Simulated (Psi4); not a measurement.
# C2H3Al (ethynylalumane) at MP2/DZ (Cartesian functions, ddCOSMO benzene)

Aim: the energy change on altering one bond length of C2H3Al (ethynylalumane) at MP2/DZ (Cartesian functions, ddCOSMO benzene), from 2 runs. The job is set up through an ASE script.

Program for the calculation: Psi4 1.11.

**1. The structure to begin with**

The species is C2H3Al (6 atoms), meant as a singlet with charge 0. SMILES: `C#[C][AlH2]`. Geometry: relaxed at PBE0-D4/def2-TZVP.

Bond lengths: C1–C2 1.211 Å, C2–Al3 1.906 Å, C1–H4 1.067 Å, Al3–H5 1.580 Å, Al3–H6 1.580 Å. Angles: C1–C2–Al3 179.9°, C2–C1–H4 180.0°, C2–Al3–H5 118.8°, C2–Al3–H6 118.8°, H5–Al3–H6 122.4°.

**2. A single-point energy at MP2/DZ (Cartesian functions, ddCOSMO benzene)**

Contents of c2h3al.xyz:

```xyz
6
C2H3Al
C     -0.792800    -1.637600    -0.298100
C     -0.266100    -0.564200    -0.106200
Al     0.564800     1.124200     0.195000
H     -1.257000    -2.583100    -0.467400
H      1.356700     1.804700    -0.990500
H      0.436600     1.792000     1.621000
```

Contents of run.py:

```python
import numpy as np
from ase.calculators.psi4 import Psi4
from ase.io import read

atoms = read('c2h3al.xyz')
calc = Psi4(atoms=atoms, method='mp2', basis='DZ', memory='1600MB', num_threads=1, charge=0, multiplicity=1, label='c2h3al')
calc.psi4.set_options({'scf_type': 'pk', 'mp2_type': 'conv', 'ddx': True, 'ddx_model': 'cosmo', 'ddx_solvent': 'benzene', 'ddx_radii_set': 'uff'})
atoms.calc = calc

print(f'energy: {atoms.get_potential_energy():.6f} eV')
```

On the command line:

```sh
python run.py
```

c2h3al.dat:

```text
[...]
  Running in c1 symmetry.
[...]
  Nuclear repulsion =   69.410462182866823
[...]
  Multiplicity = 1
[...]
  Nalpha       = 14
  Nbeta        = 14
[...]
    Number of basis functions: 44
[...]
   @RHF iter   1:  -319.24557556439373   -1.16357e+00   5.99820e-03 DIIS/ADIIS
[...]
   @RHF iter  11:  -319.28947943864415   -1.03455e-11   7.58420e-09 DIIS
[...]
    Orbital Energies [Eh]
    ---------------------
    Doubly Occupied:
       1A    -58.499148     2A    -11.258530     3A    -11.228897
       4A     -4.916822     5A     -3.229481     6A     -3.229386
       7A     -3.229342     8A     -1.029557     9A     -0.735337
      10A     -0.619722    11A     -0.491327    12A     -0.448316
      13A     -0.409948    14A     -0.398547
[...]
  @RHF Final Energy:  -319.28947943864415
   => Energetics <=
    Nuclear Repulsion Energy =             69.4104621828668229
    One-Electron Energy =                -577.9545049478575720
    Two-Electron Energy =                 189.2596573712563099
    DD Solvation Energy =                 -0.0050940449097215
    Total Energy =                       -319.2894794386441504
[...]
 Multipole Moments:
 ------------------------------------------------------------------------------------
     Multipole            Electronic (a.u.)      Nuclear  (a.u.)        Total (a.u.)
 ------------------------------------------------------------------------------------
 L = 1.  Multiply by 2.5417464519 to convert [e a0] to [Debye]
 Dipole X            :          0.0362678           -0.1282970           -0.0920292
 Dipole Y            :          0.0760670           -0.2645524           -0.1884855
 Dipole Z            :          0.0138454           -0.0479866           -0.0341411
 Magnitude           :                                                    0.2125130
[...]
	SCS-MP2 Total Energy (a.u.)        :  -319.64992266409649
	SOS-MP2 Total Energy (a.u.)        :  -319.62344397914433
	SCSN-MP2 Total Energy (a.u.)       :  -319.42928689519130
[...]
	SOS-PI-MP2 Total Energy (a.u.)     :  -319.67910473589433
[...]
	MP2 Total Energy (a.u.)            :  -319.64721927725066
[...]
```

The script printed:

```text
energy: -8698.043875 eV
```

It took 7.5 s on 1 thread of AMD EPYC 7R43 (Zen 3), shared host; peak memory 0.21 GiB.

**3. The distorted shape**

Contents of c2h3al.xyz:

```xyz
6
C2H3Al
C     -0.467861    -0.975751    -0.179590
C      0.058839     0.097649     0.012310
Al     0.889739     1.786049     0.313510
H     -1.257000    -2.583100    -0.467400
H      1.681639     2.466549    -0.871990
H      0.761539     2.453849     1.739510
```

Contents of run_ase.py:

```python
import numpy as np
from ase.calculators.psi4 import Psi4
from ase.io import read

atoms = read('c2h3al.xyz')
calc = Psi4(atoms=atoms, method='mp2', basis='DZ', memory='1600MB', num_threads=1, charge=0, multiplicity=1, label='psi4-calc')
calc.psi4.set_options({'scf_type': 'pk', 'mp2_type': 'conv', 'ddx': True, 'ddx_model': 'cosmo', 'ddx_solvent': 'benzene', 'ddx_radii_set': 'uff'})
atoms.calc = calc

print(f'energy: {atoms.get_potential_energy():.6f} eV')
```

On the command line:

```sh
python run_ase.py
```

psi4-calc.dat:

```text
[...]
  Running in c1 symmetry.
[...]
  Nuclear repulsion =   67.566313485914776
[...]
  Multiplicity = 1
[...]
  Nalpha       = 14
  Nbeta        = 14
[...]
    Number of basis functions: 44
[...]
   @RHF iter   1:  -319.07017389944320   -1.25856e+00   7.14901e-03 ADIIS/DIIS
[...]
   @RHF iter  12:  -319.14032259358248   -1.59162e-12   4.95399e-09 DIIS
[...]
    Orbital Energies [Eh]
    ---------------------
    Doubly Occupied:
       1A    -58.497919     2A    -11.299456     3A    -11.226198
       4A     -4.915487     5A     -3.228145     6A     -3.228048
       7A     -3.228007     8A     -1.024822     9A     -0.640408
      10A     -0.527070    11A     -0.477112    12A     -0.446916
      13A     -0.407949    14A     -0.396552
[...]
  @RHF Final Energy:  -319.14032259358248
   => Energetics <=
    Nuclear Repulsion Energy =             67.5663134859147760
    One-Electron Energy =                -574.4003247873843065
    Two-Electron Energy =                 187.7004760536190417
    DD Solvation Energy =                 -0.0067873457319220
    Total Energy =                       -319.1403225935824821
[...]
 Multipole Moments:
 ------------------------------------------------------------------------------------
     Multipole            Electronic (a.u.)      Nuclear  (a.u.)        Total (a.u.)
 ------------------------------------------------------------------------------------
 L = 1.  Multiply by 2.5417464519 to convert [e a0] to [Debye]
 Dipole X            :          0.1638510           -0.4214870           -0.2576359
 Dipole Y            :          0.3359674           -0.8617337           -0.5257663
 Dipole Z            :          0.0603647           -0.1549172           -0.0945526
 Magnitude           :                                                    0.5930823
[...]
	SCS-MP2 Total Energy (a.u.)        :  -319.52507751317489
	SOS-MP2 Total Energy (a.u.)        :  -319.49723146782844
	SCSN-MP2 Total Energy (a.u.)       :  -319.28734971301162
[...]
	SOS-PI-MP2 Total Energy (a.u.)     :  -319.55671628020275
[...]
	MP2 Total Energy (a.u.)            :  -319.52128479149337
[...]
```

The script printed:

```text
energy: -8694.617023 eV
```

Run time: 8.1 s. Hardware: 1 thread of AMD EPYC 7R43 (Zen 3), shared host; peak memory 0.21 GiB.

**4. Results**

At MP2/DZ (Cartesian functions, ddCOSMO benzene):

```
                                                         quantity          value
                                        first shape: total energy  -319.64722 Eh
                 first shape: HOMO energy (Hartree–Fock orbitals)      -10.85 eV
                 first shape: LUMO energy (Hartree–Fock orbitals)        1.15 eV
               first shape: HOMO–LUMO gap (Hartree–Fock orbitals)       12.00 eV
                                  first shape: correlation energy     -357.7 mEh
                          first shape: solvent term in the energy   -13.4 kJ/mol
                                    distorted shape: total energy  -319.52128 Eh
             distorted shape: HOMO energy (Hartree–Fock orbitals)      -10.79 eV
             distorted shape: LUMO energy (Hartree–Fock orbitals)        1.20 eV
           distorted shape: HOMO–LUMO gap (Hartree–Fock orbitals)       11.99 eV
                              distorted shape: correlation energy     -381.0 mEh
                      distorted shape: solvent term in the energy   -17.8 kJ/mol
energy change with the C1–H4 bond stretched from 1.067 to 1.814 Å       3.427 eV
```

What this shows: With the C1–H4 bond stretched from 1.067 to 1.814 Å the energy rises by 3.43 eV (331 kJ/mol). The first shape isn't relaxed at this level, so the change isn't measured from a minimum.
